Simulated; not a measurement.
Consider the substitution at a C–N bond: `COC(N)(O)F` + H–F → `COC(O)(F)F` + NH₃.

Calculated with an electronic-structure code (gas phase, PBE0-D4/def2-TZVP geometries, no zero-point term in ΔE). CBS: MP2 limit from def2 TZ/QZ plus the TZ coupled-cluster correction, frozen cores. This one scheme is used for every species. Functionals use def2-TZVPP. B3LYP here is the variant with VWN-RPA as its local correlation; programs differ in this. Each species was taken in one conformer, which may not be the lowest.

```tsv
level	ΔE (kJ/mol)
PBE0-D4	-0.5
B3LYP-D4	-2.4
PBE	-4.8
r2SCAN	-8.4
PBE0	-3.8
CCSD/def2-TZVPP	0.6
CCSD(T)/def2-TZVPP	2.4
HF/CBS(def2)	-17.3
```

(1) What does CCSD(T)/CBS give? (An estimate is asked.)

Largest T1 diagnostic among the species: 0.011.

Results:

(1) Computed: +6.3 kJ/mol. The listed levels differ from it by -6.8, -8.7, -11.1, -14.7, -10.1, -5.7, -3.9, -23.6 kJ/mol.

The D4 term adds +6.2 kJ/mol with B3LYP and +3.3 kJ/mol with PBE0; it sums over pairs of atoms, weighted by their polarisabilities, and B3LYP, whose exchange is more repulsive, gets the larger term. In def2-TZVPP, CCSD(T) changes the Hartree–Fock value by +19.1 kJ/mol (the triples alone add +1.8 kJ/mol) and MP2 changes it by +25.1 kJ/mol.

CCSD(T)/CBS has its own doubt, a few kJ/mol and more with outer-core shells, so smaller differences from it don't rank the levels.

Wall-clock times of runs on species here (2 to 12 atoms): PBE0-D4/def2-TZVPP single point (4 runs), 0.15 to 2.8 s each; CCSD(T)/def2-TZVPP single point (4 runs), 0.25 s to 5.4 min each. They ran on 2 to 4 threads of AMD EPYC 7R13 or Arm Neoverse V2 (where recorded). Some hosts were shared, so the times are rough. The program was a development build.
